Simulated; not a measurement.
Candidate structures and what became of them. [CHO]+. Multiplicity 1 throughout.

Atoms are numbered as in this geometry, which each start damages in one way:

```xyz
3

C      0.0024     0.0000     0.0000
O      1.0928     0.0130     0.0140
H     -1.0952    -0.0130    -0.0140
```
Charge +1, spin multiplicity 1.

The numbers are results of frozen-core CCSD(T)/def2-TZVP, restricted, not measurements.

```tsv
	start	first stationary point	final structure	point group	ΔE (kcal/mol)
A	bond C1-H3 stretched by 0.5 A	minimum	same bonds	C∞v	0.0
B	positions of C1 and O2 exchanged	minimum	lost C–H; formed O–H (bonds: 1 C–O, 1 H–O)	C∞v	40.5
C	all coordinates scaled by 0.88	minimum	same bonds	C∞v	0.0
D	bond C1-O2 stretched by 1.4 A	minimum	same bonds	C∞v	0.0
E	all coordinates scaled by 1.25	minimum	same bonds	C∞v	0.0
```

ΔE is the electronic energy of the final structure above the lowest one found. Bonds are judged by distance (1.2 times the sum of covalent radii, 1.32 for bridging hydrogen, 1.5 where pieces are held stiffly; atoms across a flat four-ring of two O, N, S or halogen bridges, and doubly bridged s-block atoms, are not joined). An optimiser finds the nearest stationary point, so a lower structure may exist.
